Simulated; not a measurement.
Job for the program: R-SVWN5/def2-TZVPPD on C2H6 (SMILES CC). Files ending in .json are basis or fitting sets from the Basis Set Exchange.

Input:
```yaml
crystal:
  periodic: [false, false, false]
  atoms:
    - {symbol: C, position_ang: [-0.32389045, 0.76152648, 0.02995093]}
    - {symbol: C, position_ang: [0.17250439, -0.68025569, -0.03513193]}
    - {symbol: H, position_ang: [-1.38508647, 0.82556823, -0.22077932]}
    - {symbol: H, position_ang: [0.21784977, 1.39717296, -0.67362249]}
    - {symbol: H, position_ang: [-0.18876006, 1.17461843, 1.03010020]}
    - {symbol: H, position_ang: [-0.37524208, -1.31987335, 0.66023688]}
    - {symbol: H, position_ang: [1.23129391, -0.74609672, 0.22391188]}
    - {symbol: H, position_ang: [0.05062839, -1.10329221, -1.03455325]}
basis:
  gaussian:
    orbitals: def2-TZVPPD.json
hamiltonian:
  xc: {name: SVWN5}
scf: {lower_state_search: off}
```

It printed:

```
WARN dft: RAYON_NUM_THREADS=1 ignored (pool sized by the plan → 1); use --threads N
Functional definition: SVWN5
these checks for a lower state are left out or cut short: stability, starts, cluster_reference, orbital_swaps, neighbouring_geometries, increment
integrals: 0.04 GiB planned
702 factors; their error is unknown
mean field: 0.56 GiB planned
mean field evaluation 1: about -2139.4380 eV, gradient 7.2e1 eV
mean field evaluation 2: about -2116.7412 eV, gradient 1.1e2 eV
mean field evaluation 4: about -2151.6441 eV, gradient 2.2e0 eV
mean field evaluation 8: about -2151.6522 eV, gradient 3.6e-2 eV
mean field evaluation 16: about -2151.6229 eV, gradient 2.4e-5 eV
mean field -2151.62286228 eV, -79.0706817663 hartree, gradient 4.2e-6 eV, S^2 0.000000; 0 other end points of the search recorded, 0 dependent functions left out
reference -2151.62289979 eV, -79.0706831448 hartree; 9, 9 occupied and 167, 167 virtual orbitals, 702 factors
Total energy: -2151.62289979 eV, -79.0706831448 hartree
Checks for a lower state left out: stability, starts, cluster_reference, orbital_swaps, neighbouring_geometries, increment
```

The run converged.

Cost: very roughly 0.9 core-seconds.
